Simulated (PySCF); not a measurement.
# B2PLYP/STO-6G run of AlH3F− (SMILES [H][Al-]([H])([H])[F])

Aim: the energy change on altering one bond length of AlH3F− at B2PLYP/STO-6G, from 2 runs. Input form: a Python script.

Program for the calculation: PySCF 2.14.0.

15 further runs of the same task are left out: 3 that didn't finish, 12 set aside as unsound or not needed.

## (1) The molecule

The species is AlH3F− (5 atoms), meant as a singlet with charge -1. As SMILES, `[H][Al-]([H])([H])[F]`. Geometry: a GFN2-xTB relaxation, a rough one for these elements and not checked as a minimum.

Bond lengths: Al1–F2 1.696 Å, Al1–H3 1.614 Å, Al1–H4 1.615 Å, Al1–H5 1.614 Å. Angles: F2–Al1–H3 108.1°, F2–Al1–H4 108.2°, F2–Al1–H5 108.2°, H3–Al1–H4 110.7°, H3–Al1–H5 110.8°, H4–Al1–H5 110.8°.

## (2) A single-point energy at B2PLYP/STO-6G

input.py

```python
from pyscf import gto, dft, mp

mol = gto.M(
    atom='''
Al      -0.000570       0.000210      -0.037540
F        0.011440      -0.019350       1.657940
H        1.529880       0.011490      -0.550320
H       -0.774560       1.332620      -0.519830
H       -0.766190      -1.324970      -0.550240
''',
    charge=-1,
    max_memory=1860,
    basis='sto-6g',
    verbose=3,
)

ks = dft.RKS(mol)
ks.xc = '0.53*HF + 0.47*B88, 0.73*LYP'
ks.grids.level = 5
ks.conv_tol = 1e-10
ks.kernel()
if not ks.converged:
    ks = ks.newton().run(ks.mo_coeff, ks.mo_occ)

pt = mp.MP2(ks, frozen=6).run()
etot = ks.e_tot + 0.27 * pt.e_corr
print('PT2 part  %.8f' % (0.27 * pt.e_corr))
print(f'total energy: {etot:.8f} hartree')
```

Started as:

```sh
$ OMP_NUM_THREADS=1 python input.py
```

Log:

```text
converged SCF energy = -342.229724826134
E(RMP2) = -342.291660449467  E_corr = -0.0619356233334352
E(SCS-RMP2) = -342.299890101682  E_corr = -0.0701652755485874
PT2 part  -0.01672262
total energy: -342.24644744 hartree
```

It took 3 s on 1 thread of Arm Neoverse V1, shared host; peak memory 0.19 GiB.

## (3) The distorted shape

calc.py

```python
from pyscf import gto, dft, mp

system = gto.M(
    atom='''
Al    -0.012425     0.018880    -1.673026
F      0.021618    -0.036566     3.133053
H      2.879706     0.040196    -2.642039
H     -1.475054     2.536770    -2.584422
H     -1.459237    -2.485347    -2.641888
''',
    max_memory=1860,
    spin=0,
    verbose=3,
    basis='sto-6g',
    charge=-1,
    unit='bohr',
)

calc0 = dft.RKS(system, xc='0.53*HF + 0.47*B88, 0.73*LYP')
calc0.conv_tol = 1e-10
calc0.grids.level = 5
calc0.kernel()
if not calc0.converged:
    calc0 = calc0.newton().run(calc0.mo_coeff, calc0.mo_occ)

pt = mp.MP2(calc0, frozen=6).run()
e_tot = calc0.e_tot + 0.27 * pt.e_corr
print('PT2 part  %.8f' % (0.27 * pt.e_corr))
print('Final energy', e_tot)
```

Started as:

```sh
$ OMP_NUM_THREADS=1 python calc.py
```

Log:

```text
converged SCF energy = -342.066738545757
E(RMP2) = -342.163079294684  E_corr = -0.0963407489277296
E(SCS-RMP2) = -342.180429544316  E_corr = -0.113690998558868
PT2 part  -0.02601200
Final energy -342.0927505479672
```

It took 3.3 s on 1 thread of Arm Neoverse V1, shared host; peak memory 0.19 GiB.

## (4) Summary of results

At B2PLYP/STO-6G, 6 core orbitals frozen:

| quantity | value |
| --- | --- |
| first shape: total energy | -342.24645 Eh |
| first shape: HOMO energy (SCF part's orbitals) | 1.89 eV |
| first shape: LUMO energy (SCF part's orbitals) | 18.95 eV |
| first shape: HOMO–LUMO gap (to an unbound level, set by the basis) | 17.06 eV |
| distorted shape: total energy | -342.09275 Eh |
| distorted shape: HOMO energy (SCF part's orbitals) | 4.02 eV |
| distorted shape: LUMO energy (SCF part's orbitals) | 12.64 eV |
| distorted shape: HOMO–LUMO gap (to an unbound level, set by the basis) | 8.62 eV |
| energy change with the Al1–F2 bond stretched from 1.696 to 2.544 Å | 4.182 eV |

**Reading.** With the Al1–F2 bond stretched from 1.696 to 2.544 Å the energy rises by 4.18 eV (404 kJ/mol). The first shape isn't relaxed at this level, so the change isn't measured from a minimum. The minimal basis adds a large error of its own. Mulliken charges (first shape) run from -0.46 on F2 to +0.69 on Al1. The HOMO (first shape) lies at positive energy, 1.89 eV; only total energies tell whether the electron is bound. Mulliken charges (distorted shape) run from -0.50 on F2 to +0.61 on Al1. The HOMO (distorted shape) lies at positive energy, 4.02 eV; only total energies tell whether the electron is bound.
